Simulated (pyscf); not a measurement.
H₃C–N(CH₃)–Ti(=NH)–N(CH₃)–CH₃ + H₃C–NH–CH₃ → H₃C–N(CH₃)–Ti(NH₂)(N(CH₃)–CH₃)–N(CH₃)–CH₃ (addition across a multiple bond or ene-type step; singlet surface; H–N broken, N–Ti, H–N formed). Single points on ωB97X-D3(BJ)/def2-SVP structures (PySCF, gas phase). Energies in kJ/mol from the separated reactants.

| level | barrier | reaction energy |
|---|---|---|
| PBE/def2-TZVP | -56.7 | -202.8 |
| r²SCAN/def2-TZVP | ___ | ___ |
| B3LYP-D3(BJ)/def2-TZVP | ___ | -234.2 |
| PBE0-D3(BJ)/def2-TZVP | -76.2 | -233.6 |
| M06-2X/def2-TZVP | -77.1 | -245.2 |
| ωB97M-D3(BJ)/def2-TZVP | -58.0 | -222.9 |

Question: Complete the blanks.

Answer: 
- r²SCAN/def2-TZVP, barrier: -73.5
- r²SCAN/def2-TZVP, reaction energy: -229.8
- B3LYP-D3(BJ)/def2-TZVP, barrier: -69.1

On the reactant side the descent ends in an adduct with a N–Ti contact (not fully relaxed), 171.4 kJ/mol under the separated species and 97.7 kJ/mol under the saddle at ωB97X-D3(BJ)/def2-TZVP. At PBE, r²SCAN, B3LYP-D3(BJ), PBE0-D3(BJ), M06-2X, ωB97M-D3(BJ) the saddle lies under the separated reactants, which points to a path from their complex (located at ωB97X-D3(BJ) alone). What is counted as formed (N–Ti) is already present as a longer contact in the reactant adduct; forming that adduct is a step of its own. At the saddle there is also a short H–Ti contact that neither side keeps. At ωB97X-D3(BJ) the barrier from the zero used here is -73.7 kJ/mol. H₃C–N(CH₃)–Ti(=NH)–N(CH₃)–CH₃ lies 78.2 kJ/mol over its isomer H₃C–CH₂–N(CH₂–CH₃)–Ti(=NH)–NH₂ (electronic energy, ωB97M-D3(BJ)). H₃C–NH–CH₃ lies 32.8 kJ/mol over its isomer H₃C–CH₂–NH₂ (electronic energy, ωB97M-D3(BJ)). One saddle was located; it need not be the lowest between these sides.
